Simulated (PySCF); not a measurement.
Gas-phase reaction: 2 HNC + 2 C₂H₆ = 2 CH₂NH + C₄H₈ (1-butene)

Computed with PySCF (xtb for GFN2) and rigid-rotor harmonic-oscillator thermochemistry at 1 bar. S°(298 K) at PBE0/def2-TZVP differs from the NASA 1993 table for C₄H₈ (1-butene) (-15 J/mol/K); whether the harmonic model or the table's entry is off was not settled. † marks an energy on the PBE0/def2-TZVP geometry and frequencies; other levels use their own. 6-31G* has spherical d functions here. All species are closed-shell singlets. B3LYP is the form with VWN-RPA correlation. CH₂NH: computed as isolated molecules; such fragments, hydroxides, amides, oligomers or adducts are transient or little studied in the gas. The harmonic model lacks anharmonicity and excited electronic states, which grow with temperature; levels with a mode under 35 cm⁻¹ are left out. Internal rotation in C₂H₆, C₄H₈ (1-butene) is treated as a harmonic vibration of one conformer, which makes the entropy rough.

ΔH° and ΔS° at 298 K: B3LYP/6-31G* -46 kJ, -119 J/K; B3LYP/def2-TZVP† -32 kJ, -119 J/K; BLYP/def2-TZVP† -28 kJ, -119 J/K; GFN2-xTB -151 kJ, -111 J/K; HF/6-31G* 32 kJ, -118 J/K.

### Question
With the heat capacities included, give log10 K (1 bar) at 500, 1000, 1200, 1400, 2500 K from B3LYP/6-31G*, B3LYP/def2-TZVP†, BLYP/def2-TZVP†, GFN2-xTB, HF/6-31G*.

### Answer
```json
[
 {"T (K)": "500", "B3LYP/6-31G*": "-1.6", "B3LYP/def2-TZVP†": "-3.0", "BLYP/def2-TZVP†": "-3.3", "GFN2-xTB": "9.9", "HF/6-31G*": "-9.7"},
 {"T (K)": "1000", "B3LYP/6-31G*": "-4.2", "B3LYP/def2-TZVP†": "-4.9", "BLYP/def2-TZVP†": "-5.1", "GFN2-xTB": "1.9", "HF/6-31G*": "-8.3"},
 {"T (K)": "1200", "B3LYP/6-31G*": "-4.6", "B3LYP/def2-TZVP†": "-5.2", "BLYP/def2-TZVP†": "-5.3", "GFN2-xTB": "0.6", "HF/6-31G*": "-8.0"},
 {"T (K)": "1400", "B3LYP/6-31G*": "-4.9", "B3LYP/def2-TZVP†": "-5.4", "BLYP/def2-TZVP†": "-5.5", "GFN2-xTB": "-0.3", "HF/6-31G*": "-7.8"},
 {"T (K)": "2500", "B3LYP/6-31G*": "-5.6", "B3LYP/def2-TZVP†": "-5.9", "BLYP/def2-TZVP†": "-6.0", "GFN2-xTB": "-2.7", "HF/6-31G*": "-7.3"}
]
```
